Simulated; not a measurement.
Pulling on the C1–H2 bond in CH (multiplicity 2 held). Energies count from the point at 1.124 Å.


R- and RO- levels are restricted; in cc, def2 and unpolarised 6-31G sets they are followed outwards from rest. Unrestricted levels (U-) break spin symmetry where that is lower. Full CI gives the lowest state of the spin. Levels need not reach the same state.

Correlated levels freeze the cores.

Run with an electronic-structure code.

### Question
Predict the energy at R = 4.494 Å from RO-HF/cc-pVDZ.

### Answer
193.0 kcal/mol

### Question
What is the computed energy at R = 4.494 Å (U-HF/cc-pVDZ)?

### Answer
56.4 kcal/mol

### Question
What energy at R = 4.494 Å does FCI/cc-pVDZ give?

### Answer
75.6 kcal/mol

Doubts at one or more of the structures used: a restricted determinant that unrestricted orbitals would lower (RO-HF/cc-pVDZ); a spin-contaminated determinant (U-HF/cc-pVDZ).
